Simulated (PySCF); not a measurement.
Ligand series Mo(CO)5L. All species are isolated molecules in the gas phase. One relaxed conformer stands for each flexible species; it need not be the lowest. Multiplicities are imposed; where one is given, others were not computed. Strings in code marks are SMILES. In the def2 sets, heavy atoms carry core potentials. All members: neutral, multiplicity 1. Level: TPSSh-D3(BJ)/def2-TZVP // BP86-D3(BJ)/def2-SVP (PySCF), beside PBE-D3(BJ)/def2-TZVP // BP86-D3(BJ)/def2-SVP (PySCF) at the same geometries. 

```json
[
 {"species": "[Mo(CO)5]", "HOMO–LUMO gap, PBE (eV)": "2.00", "HOMO–LUMO gap, TPSSh-D3(BJ) (eV)": "2.79"},
 {"species": "[Mo(CO)5(O(CH3)2)]", "HOMO–LUMO gap, PBE (eV)": "2.52", "HOMO–LUMO gap, TPSSh-D3(BJ) (eV)": "3.29"},
 {"species": "[Mo(CO)5(H2S)]", "HOMO–LUMO gap, PBE (eV)": "2.81", "HOMO–LUMO gap, TPSSh-D3(BJ) (eV)": "3.60"},
 {"species": "[Mo(CO)5(CS)]", "HOMO–LUMO gap, PBE (eV)": "2.98", "HOMO–LUMO gap, TPSSh-D3(BJ) (eV)": "3.70"},
 {"species": "[Mo(CO)5(N2)]", "HOMO–LUMO gap, PBE (eV)": "3.20", "HOMO–LUMO gap, TPSSh-D3(BJ) (eV)": "3.97"},
 {"species": "`S`", "HOMO–LUMO gap, PBE (eV)": "5.61", "HOMO–LUMO gap, TPSSh-D3(BJ) (eV)": "6.79"},
 {"species": "`C#N`", "HOMO–LUMO gap, PBE (eV)": "7.87", "HOMO–LUMO gap, TPSSh-D3(BJ) (eV)": "withheld"}
]
```

Fit y = a + b·x, y being the HOMO–LUMO gap at the first level, to the 6 complete rows by least squares, with x = the PBE value in eV. Give a, b and the rms residual, and predict the withheld value.

Means of the 6 rows: x̄ = 3.1867, ȳ = 4.0233 eV. Σ(x − x̄)² = 7.9099 and Σ(x − x̄)(y − ȳ) = 8.8826, so b = 1.123 and a = ȳ − b·x̄ = 0.445 eV. The rms residual is 0.065 eV. At x = 7.87 the line gives 9.28 eV, outside the range of the fitted rows. The run for `C#N` gave 9.10 eV, so the line is off by 0.18 eV, more than twice the rms residual.

Codes: PySCF.
